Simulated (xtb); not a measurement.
xtb input:

```bash
xtb mol.xyz --gfn 1 --opt tight --chrg 0 --uhf 0
```
mol.xyz:
```
8

C     -1.18435373     0.16935220     0.19993842
C      0.30797163     0.19384436     0.42277407
F      0.96245726    -0.39075444    -0.66767914
H     -1.54195153    -0.85550142     0.09361523
H     -1.69398739     0.62584095     1.05159404
H     -1.44953683     0.72679353    -0.69919608
H      0.59445859    -0.37365740     1.31119492
H      0.68719436     1.21413485     0.51562919
```

Task: What final total energy does it print?

Result: -12.07161 Eh (GFN1-xTB).
